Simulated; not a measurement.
Basis-set extrapolation for C₂Cl₂O (PBE0-D4/def2-TZVP geometry, frozen core, the Gaussian-basis code of the program). Multiplicity 1, RHF reference.

```
                       def2-TZVPP    def2-QZVPP
                 HF  -1069.615093  -1069.647092
    MP2 correlation     -0.901556     -0.977976
CCSD(T) correlation     -0.974081       not run
```

Energies in hartree. Use E(X) = E(∞) + A·exp(−7.88·√X) for Hartree–Fock and E(X) = E(∞) + B·X^(−2.97) for correlation, with X = 3 and 4, and add CCSD(T) minus MP2 of the smaller set to the MP2 limit.

Question: What is the CCSD(T) energy at the basis-set limit?

Answer: HF limit: -1069.647092 + (-0.031999) × 0.13774 = -1069.65150. MP2 limit: -0.977976 + (-0.076420) × 0.74074 = -1.03458. Higher-order term: -0.974081 − (-0.901556) = -0.07252. Total: -1070.75860 hartree, 444.8 kJ/mol below CCSD(T)/def2-TZVPP.

Wall times of runs on this molecule (5 atoms): PBE0-D4/def2-TZVPP single point, 1.1 s; PBE0-D4/def2-TZVP vibrational analysis, 20 s. They ran on 2 threads of AMD EPYC 9R45. The hosts were shared with other jobs. The program was a development build.
